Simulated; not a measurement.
**1T (CdI2-type) CdI2**

These are PBE0-D3(BJ) (PAW) values and carry that method's errors.

Cell: relaxed with PBE-D3(BJ): a = 4.2421 Å, b = 4.2421 Å, c = 6.8268 Å, α = 90.00°, β = 90.00°, γ = 120.00°.

```yaml
interlayer_binding_energy: 16.5 meV/Å²
```

Spin–orbit coupling is not included.

Static lattice: no zero-point or thermal effects.

Computing time: roughly 30 core-minutes.
